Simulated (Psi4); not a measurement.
**NO2F (SMILES O=[N+]([O-])F) at PBE0/aug-cc-pVQZ (density fitting, sweep point 3)**

What is the vertical singlet–triplet gap of NO2F at PBE0/aug-cc-pVQZ (density fitting, sweep point 3)? 

Program for the calculation: Psi4 1.11.

**1. Starting point**

NO2F has 4 atoms, charge 0, and is taken as a singlet. As SMILES, `O=[N+]([O-])F`. Geometry: relaxed at PBE0-D4/def2-TZVP.

Bond lengths: O1–N2 1.170 Å, N2–O3 1.170 Å, N2–F4 1.442 Å. Angles: O1–N2–O3 135.6°, O1–N2–F4 112.2°, O3–N2–F4 112.2°.

**2. A single-point energy at PBE0/aug-cc-pVQZ (density fitting, sweep point 3)**

File fno2.in:

```
memory 1600 MB

molecule geom {
  O      0.188290     0.469930     1.120250
  N      0.079720    -0.071800     0.089140
  O      0.476580    -1.068680    -0.376880
  F     -0.744590     0.670550    -0.832510
  units angstrom
  symmetry c1
}

set {
  basis aug-cc-pVQZ
  puream true
  scf_type df
  dft_radial_points 99
  dft_spherical_points 590
}

energy('pbe0')
print_variables()
```

Launch:

```sh
$ psi4 -n 1 fno2.in fno2.out
```

fno2.out:

```text
[...]
  Running in c1 symmetry.
[...]
  Nuclear repulsion =  124.476506262533732
[...]
  Multiplicity = 1
[...]
  Nalpha       = 16
  Nbeta        = 16
[...]
    Number of basis functions: 320
[...]
   @DF-RKS iter   1:  -304.58576330514620   -9.47136e-03   2.19551e-03 DIIS/ADIIS
[...]
   @DF-RKS iter   8:  -304.73343228941008   -2.71602e-08   1.78765e-07 DIIS
[...]
    Orbital Energies [Eh]
    ---------------------
    Doubly Occupied:
       1A    -24.823804     2A    -19.322813     3A    -19.322791
       4A    -14.738507     5A     -1.401725     6A     -1.245493
       7A     -1.212371     8A     -0.744073     9A     -0.656893
      10A     -0.655630    11A     -0.616751    12A     -0.488006
      13A     -0.469294    14A     -0.428487    15A     -0.410668
      16A     -0.385135
[...]
  @DF-RKS Final Energy:  -304.73343228941008
   => Energetics <=
    Nuclear Repulsion Energy =            124.4765062625337322
    One-Electron Energy =                -666.1125063187157593
    Two-Electron Energy =                 262.7960694719682806
    DFT Exchange-Correlation Energy =     -25.8935017051962681
    Empirical Dispersion Energy =           0.0000000000000000
    VV10 Nonlocal Energy =                  0.0000000000000000
    Total Energy =                       -304.7334322894100751
[...]
 Multipole Moments:
 ------------------------------------------------------------------------------------
     Multipole            Electronic (a.u.)      Nuclear  (a.u.)        Total (a.u.)
 ------------------------------------------------------------------------------------
 L = 1.  Multiply by 2.5417464519 to convert [e a0] to [Debye]
 Dipole X            :         -0.5986203            0.6708565            0.0722363
 Dipole Y            :          0.5390556           -0.6041481           -0.0650925
 Dipole Z            :         -0.6693437            0.7500699            0.0807262
 Magnitude           :                                                    0.1263797
[...]
```

Run time: 60 s. Hardware: 1 thread of Intel Xeon at 2.70GHz, shared host; peak memory 1.3 GiB.

**3. The triplet, same level**

File job.in:

```
memory 1.6 GB

molecule mol {
  0 3
  O      0.188290     0.469930     1.120250
  N      0.079720    -0.071800     0.089140
  O      0.476580    -1.068680    -0.376880
  F     -0.744590     0.670550    -0.832510
  units angstrom
  symmetry c1
}

set {
  basis aug-cc-pVQZ
  reference uks
  puream true
  scf_type df
  dft_radial_points 99
  dft_spherical_points 590
  maxiter 100
}

E, wfn = energy("pbe0", return_wfn=True)
```

Launch:

```sh
$ psi4 -n 1 job.in job.out
```

job.out:

```text
[...]
  Running in c1 symmetry.
[...]
  Nuclear repulsion =  124.476506262533732
[...]
  Multiplicity = 3
[...]
  Nalpha       = 17
  Nbeta        = 15
[...]
    Number of basis functions: 320
[...]
   @DF-UKS iter   1:  -304.47449791311567    1.01794e-01   1.54500e-03 ADIIS/DIIS
[...]
   @DF-UKS iter   9:  -304.56359275759633   -6.01128e-07   8.67953e-07 DIIS
[...]
   @S^2 Observed:                2.023127126E+00
[...]
    Orbital Energies [Eh]
    ---------------------
    Alpha Occupied:
       1A    -24.825249     2A    -19.352467     3A    -19.352278
       4A    -14.644661     5A     -1.404573     6A     -1.246758
       7A     -1.231353     8A     -0.752640     9A     -0.676371
      10A     -0.669942    11A     -0.634081    12A     -0.508310
      13A     -0.474987    14A     -0.462429    15A     -0.458465
      16A     -0.441028    17A     -0.213281
    Alpha Virtual:
      18A     -0.027638    19A      0.026469    20A      0.047366
      21A      0.052093    22A      0.059239    23A      0.102428
      24A      0.107093    25A      0.108535    26A      0.121525
[...]
  @DF-UKS Final Energy:  -304.56359275759633
   => Energetics <=
    Nuclear Repulsion Energy =            124.4765062625337322
    One-Electron Energy =                -666.0815831723199381
    Two-Electron Energy =                 262.9686837537754514
    DFT Exchange-Correlation Energy =     -25.9271996015855066
    Empirical Dispersion Energy =           0.0000000000000000
    VV10 Nonlocal Energy =                  0.0000000000000000
    Total Energy =                       -304.5635927575963251
[...]
 Multipole Moments:
 ------------------------------------------------------------------------------------
     Multipole            Electronic (a.u.)      Nuclear  (a.u.)        Total (a.u.)
 ------------------------------------------------------------------------------------
 L = 1.  Multiply by 2.5417464519 to convert [e a0] to [Debye]
 Dipole X            :         -0.5796320            0.6708565            0.0912245
 Dipole Y            :          0.5213945           -0.6041481           -0.0827536
 Dipole Z            :         -0.6489169            0.7500699            0.1011531
 Magnitude           :                                                    0.1593801
[...]
```

Run time: 1.8 min. Hardware: 1 thread of Intel Xeon at 2.70GHz, shared host; peak memory 1.3 GiB.

**4. Outcome**

At PBE0/aug-cc-pVQZ (density fitting, sweep point 3):

| quantity | value |
| --- | --- |
| singlet: total energy | -304.73343 Eh |
| singlet: dipole moment | 0.32 D |
| singlet: HOMO energy | -10.48 eV |
| singlet: LUMO energy | -2.63 eV |
| singlet: HOMO–LUMO gap | 7.85 eV |
| triplet: total energy | -304.56359 Eh |
| triplet: dipole moment | 0.41 D |
| triplet: HOMO energy (highest over α and β) | -5.80 eV |
| triplet: ⟨S²⟩ | 2.023 |
| vertical energy of the triplet above the singlet | 4.622 eV |

**Reading.** At this shape the triplet lies 4.62 eV (446 kJ/mol) above the singlet.
